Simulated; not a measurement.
## Lattice constants (Å) in related cells

A. MgO (rock salt, Fm-3m)
B. CaO (rock salt, Fm-3m)
C. SrO (rock salt, Fm-3m)
D. BaO (rock salt, Fm-3m)

Computed with an electronic-structure code (plane waves, PAW), the program's default PAW set. Each column's cells are at rest at that level. No structure search was made; lower ones may exist. Distinct lengths of the conventional cell; for sheets those of the run's cell.

```json
[
 {"system": "A", "PBE": "4.254", "r2SCAN (own geometry)": "4.204"},
 {"system": "B", "PBE": "4.831", "r2SCAN (own geometry)": "4.795"},
 {"system": "C", "PBE": "5.194", "r2SCAN (own geometry)": "5.160"},
 {"system": "D", "PBE": "5.574", "r2SCAN (own geometry)": "5.544"}
]
```

With PBE the first length is lowest for A and highest for D. With r2SCAN (own geometry) the first length is lowest for A and highest for D.

The program is an electronic-structure code.
